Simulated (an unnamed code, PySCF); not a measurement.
Pair of molecules: HF (SMILES F) (first 2 atoms) with CH4 (SMILES C); geometry from B3LYP-D3(BJ)/def2-TZVP.
(charge 0, multiplicity 1):
```xyz
7

F     -0.3093    -0.0240    -0.3173
H     -0.2490    -0.0113     0.6076
C     -0.0413    -0.0322     2.8911
H     -0.2445     0.9842     2.5513
H      0.0362    -0.0256     3.9767
H     -0.8561    -0.6979     2.6042
H      0.9016    -0.3884     2.4751
```

Interaction energies are E(AB) − E(A) − E(B) at the monomers' geometry in the complex; basis-set methods are counterpoise corrected. Rows marked so take none.

Rows in 6-311+G**, 6-31G* carry no dispersion term and start afresh at each structure (6-31G* with six Cartesian d functions). MP2/6-31G* freezes PySCF's default core.

The values were computed with the unnamed code (Gaussian orbitals); PySCF for 6-311+G** rows, 6-31G* rows. Values without a source in brackets are computed.

Task: What interaction energy does SVWN5/def2-TZVPPD give?

Result: -164 meV

Task: Give the interaction energy at the level MP2/6-31G*.

Result: -15 meV

Task: Predict the interaction energy from B3LYP/6-311+G** (no counterpoise).

Result: -46 meV

The unnamed code is a program for electronic structure.
